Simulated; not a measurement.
# Volume per atom (Å³) in related cells

A. Ni (fcc, Fm-3m), parallel moments
B. Mo (bcc, Im-3m)

Plane-wave PAW calculations with the program, its PAW set soft_1. Each column's cells are at rest at that level; cells on a host keep its relaxed lattice. Cells are local rest points, mostly with their start's symmetry.

```tsv
system	PBE
A	10.91
B	15.79
```

With PBE the value of B exceeds that of A by 4.88 Å³.
